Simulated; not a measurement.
Input file for the program: R-CCSD(T)/aug-cc-pVDZ on CHN (SMILES C#N) with ghost functions, monomers drawn apart or pushed together.

Input:
```yaml
crystal:
  periodic: [false, false, false]
  atoms:
    - {symbol: C, position_ang: [-0.29343518, 0.18842757, -0.30607764]}
    - {symbol: N, position_ang: [-0.36187379, 0.30994277, -1.44479654]}
    - {symbol: H, position_ang: [-0.22674346, 0.07381931, 0.76549733]}
basis:
  gaussian:
    orbitals: aug-cc-pVDZ
    ghost_atoms:
      - {symbol: C, position_ang: [0.14825425, -1.46809850, 4.09963258]}
      - {symbol: O, position_ang: [-0.04573184, -0.21710994, 3.46664071]}
      - {symbol: C, position_ang: [0.00679361, 0.87543415, 4.36488866]}
      - {symbol: H, position_ang: [-0.62847602, -1.65312927, 4.85035670]}
      - {symbol: H, position_ang: [1.12973853, -1.51588478, 4.58515517]}
      - {symbol: H, position_ang: [0.09168951, -2.23550542, 3.32955092]}
      - {symbol: H, position_ang: [-0.77582609, 0.79470576, 5.12786130]}
      - {symbol: H, position_ang: [-0.15154881, 1.78270985, 3.78444803]}
      - {symbol: H, position_ang: [0.98232492, 0.93050121, 4.86151365]}
magnetization: {spin_polarized: false}
correlation: {method: ccsd_t, electrons: outside_noble_gas}
scf: {lower_state_search: off}
```

It printed:

```
WARN dft: RAYON_NUM_THREADS=1 ignored (pool sized by the plan → 1); use --threads N
Functional definition: HF
these checks for a lower state are left out or cut short: stability, starts, cluster_reference, orbital_swaps, neighbouring_geometries, increment
integrals: 0.58 GiB planned
1436 factors; integrals over basis functions are off by at most 1.0e-3 eV
mean field: 0.38 GiB planned
mean field evaluation 1: about -2525.6555 eV, gradient 2.8e1 eV
mean field evaluation 2: about -2525.6583 eV, gradient 2.8e1 eV
mean field evaluation 4: about -2527.5808 eV, gradient 2.6e0 eV
mean field evaluation 8: about -2527.6112 eV, gradient 1.4e-4 eV
mean field -2527.61121132 eV, -92.8879987397 hartree, gradient 1.1e-6 eV, S^2 0.000000; 0 other end points of the search recorded, 0 dependent functions left out
2 core orbitals not correlated
reference -2527.61121132 eV, -92.8879987397 hartree; 5, 5 occupied and 171, 171 virtual orbitals, 1436 factors
second order -7.98764023 eV of doubles, -0.00000000 eV of singles
coupled cluster: 1.77 GiB planned
cycle   1  -7.86944981 eV  change    1.2e-1 eV  update   7.6e-2
cycle   2  -8.14780952 eV  change   -2.8e-1 eV  update   2.4e-2
cycle   3  -8.21715133 eV  change   -6.9e-2 eV  update   1.2e-2
cycle   4  -8.21859015 eV  change   -1.4e-3 eV  update   3.1e-3
cycle   5  -8.22175414 eV  change   -3.2e-3 eV  update   1.2e-3
cycle   6  -8.22212591 eV  change   -3.7e-4 eV  update   2.6e-4
cycle   7  -8.22215620 eV  change   -3.0e-5 eV  update   7.3e-5
cycle   8  -8.22219922 eV  change   -4.3e-5 eV  update   2.1e-5
cycle   9  -8.22220842 eV  change   -9.2e-6 eV  update   6.7e-6
perturbative correction -0.36053224 eV, -0.0132493156 hartree
Total energy: -2536.19395199 eV, -93.2034086415 hartree
Checks for a lower state left out: stability, starts, cluster_reference, orbital_swaps, neighbouring_geometries, increment
```

Self-consistency was reached.

Cost: roughly 29 core-seconds.
